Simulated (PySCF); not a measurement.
Isomers of C4H5O2 (doublet state). Level of theory: PySCF 2.14.0, PBE0-D3(BJ)/def2-SVP geometry optimisation, gas phase. Energies are electronic, without zero-point or thermal terms, for one conformer each. No frequencies were run at this level. Point groups hold within 0.08 Å. The open-shell SCF solutions weren't tested for stability.

Question: Order them by energy at this level, lowest first, and give relative energies in kcal/mol.
A. `C1OCC(=O)[CH]1` [radical]
B. `C1(=O)[CH]OCC1` [radical]
C. `[O:1]=[C:2]1[CH2:3][CH:4][O:5][CH2:6]1` (doublet state) with O1–C2–C3–C4 -175°, C2–C3–C4–O5 -14°, C3–C4–O5–C6 18°, C4–O5–C6–C2 -13°

Answer: B (0.0), A (12.4), C (14.0).

Neighbours under 5.0 kcal/mol apart (O=C1[CH]COC1 and O=C1C[CH]OC1) can change places with a better method, another conformer or zero-point energy. All arise from one parent by loss of a hydrogen atom (O=C1[CH]OCC1: H removed from sp3 C; O=C1[CH]COC1: H removed from sp3 C; O=C1C[CH]OC1: H removed from sp3 C), so the differences are those of the electronic X–H dissociation energies at this level.

```tsv
SMILES	E (Eh)	E rel (kcal/mol)	dipole (D)	point group	A, B, C (MHz)	⟨S²⟩
O=C1[CH]OCC1	-305.26833	0.0	3.25	Cs	7789, 3538, 2510	0.761
O=C1[CH]COC1	-305.24854	12.4	2.42	near Cs	7863, 3519, 2508	0.766
O=C1C[CH]OC1	-305.24608	14.0	1.21	near Cs	7548, 3628, 2536	0.754
```

Q: How do the relative energies change in single points at B3LYP/IGLO-III on C O, pcH-1 on H (no added dispersion term) on the same geometries?

A: 
| SMILES | PBE0-D3(BJ)/def2-SVP (kcal/mol) | B3LYP/IGLO-III on C O, pcH-1 on H (kcal/mol) | shift |
| --- | --- | --- | --- |
| O=C1[CH]OCC1 | 0.0 | 0.0 | 0.0 |
| O=C1[CH]COC1 | 12.4 | 12.1 | -0.3 |
| O=C1C[CH]OC1 | 14.0 | 15.0 | +1.0 |

Each column counts from its own lowest isomer. The order is unchanged; the largest shift is 1.0 kcal/mol.

Run times: 6 timed runs behind this (inputs of 11 atoms) took 22 to 43 s of wall time each (median 32 s), on one thread (processor not recorded).
